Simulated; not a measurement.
# AlSiH5 (singlet): the correlation ladder at distance Al1–H4 along a hydrogen transfer = 1.931 Å, cc-pVDZ

How much of the correlation energy of AlSiH5 (singlet) does each wave-function method recover here?

The runs use an electronic-structure code, Gaussian basis; cc-pVDZ, core rule «outside noble gas», up to 10 orbitals frozen.

To be run: UHF; CCSD(T) on RHF; CCSD(T) on UHF; BCCD(T) on RHF; CISD; CCSDT(Q) on RHF; CCSDT(Q) on UHF; CASSCF and MRCISD+Q, 2 electrons in 2 orbitals; CASSCF and NEVPT2, 2 electrons in 2 orbitals; CASSCF and MRCISD+Q, 8 electrons in 8 orbitals; CASSCF and NEVPT2, 8 electrons in 8 orbitals.

6 further runs of the same task are left out: 5 that didn't finish, 1 set aside as unsound or not needed.

## Step 1: The geometry

The geometry derives from fragments relaxed apart (PBE0/def2-TZVP) and kept rigid, so it is no stationary point. A hydrogen atom is moved between rigid fragments.

7 atoms, charge 0, spin multiplicity 1.

Atoms are counted from 1 here; the program's logs count them from 0.

Bond lengths: Al1–H2 1.586 Å, Al1–H3 1.586 Å, Al1–H4 1.931 Å, Si5–H6 1.526 Å, Si5–H7 1.526 Å. Angles: H2–Al1–H3 120.0°, H2–Al1–H4 120.0°, H3–Al1–H4 120.0°, H6–Si5–H7 91.2°.

## Step 2: UHF

The input, in.yaml:

```yaml
crystal:
  periodic: [false, false, false]
  atoms:
    - {symbol: Al, position_ang: [-1.944879, 0.029322, 0.000000]}
    - {symbol: H, position_ang: [-2.737803, 1.402706, 0.000000]}
    - {symbol: H, position_ang: [-2.737803, -1.344062, 0.000000]}
    - {symbol: H, position_ang: [-0.013879, 0.029322, 0.000000]}
    - {symbol: Si, position_ang: [1.886121, 0.029322, 0.000000]}
    - {symbol: H, position_ang: [2.498301, -0.844962, 1.090012]}
    - {symbol: H, position_ang: [2.498301, -0.844962, -1.090012]}
basis:
  gaussian: {orbitals: cc-pVDZ}
magnetization: {spin_polarized: true, initial_magnetization: 0}
hamiltonian: {xc: hf}
output: {orbitals: {seedname: orbitals}}
```

Launch:

```bash
dft run in.yaml --threads 1 --pin off --events-out ev --progress --plain --max-ram 2393MiB
```

The runs that follow: CCSD(T) on RHF; CCSD(T) on UHF; BCCD(T) on RHF; CISD; CCSDT(Q) on RHF; CCSDT(Q) on UHF; CASSCF and MRCISD+Q, 2 electrons in 2 orbitals; CASSCF and NEVPT2, 2 electrons in 2 orbitals; CASSCF and MRCISD+Q, 8 electrons in 8 orbitals; CASSCF and NEVPT2, 8 electrons in 8 orbitals.

Q: Predict the results of all the runs planned. Wanted: RCCSDT(Q) below the RHF energy; RMP2 from RCCSDT(Q); UMP2 from RCCSDT(Q); RCCSD from RCCSDT(Q); RCCSD(T) from RCCSDT(Q); UCCSD(T) from RCCSDT(Q); UCCSDT(Q) from RCCSDT(Q); NEVPT2 pair from RCCSDT(Q); MRCISD+Q pair from RCCSDT(Q).

**Answer**, as computed:

```
                         quantity                                         value
   RCCSDT(Q) below the RHF energy                                    -6.3660 eV
              RMP2 from RCCSDT(Q)                                   +1568.1 meV
              UMP2 from RCCSDT(Q)                                   +1724.7 meV
             RCCSD from RCCSDT(Q)                                    +196.0 meV
          RCCSD(T) from RCCSDT(Q)                                     +47.6 meV
          UCCSD(T) from RCCSDT(Q)                                     +65.3 meV
         UCCSDT(Q) from RCCSDT(Q)                                      +0.4 meV
       NEVPT2 pair from RCCSDT(Q)                                   +1621.5 meV
     MRCISD+Q pair from RCCSDT(Q)                                     +55.2 meV
   NEVPT2 frontier from RCCSDT(Q)                                   +1329.3 meV
levels within 1 kcal/mol (43 meV)  RCCSDT, UCCSDT, UCCSDT(Q), MRCISD+Q frontier
                    T1 diagnostic                                         0.018
```

What this shows: RCCSD(T) misses by +47.6 meV, 0.7 % of the correlation energy. Of the multireference levels listed MRCISD+Q frontier comes nearest in total energy (+36.9 meV), which doesn't show that its space is the better one. These misses are within one basis, not against nature.

Run times: 11 timed runs behind this (inputs of 7 atoms) took 0.6 to 39 s of wall time each (median 1.3 s), on one thread of AMD EPYC 9R45. Of these: BCCD(T)/cc-pVDZ, 0.66 s; CCSD(T)/cc-pVDZ (2 runs), 1.3 to 6.5 s each; CCSDT(Q)/cc-pVDZ (2 runs), 10 to 39 s each. Each time covers all that its run computed. The hosts were shared, and the program was a development build.
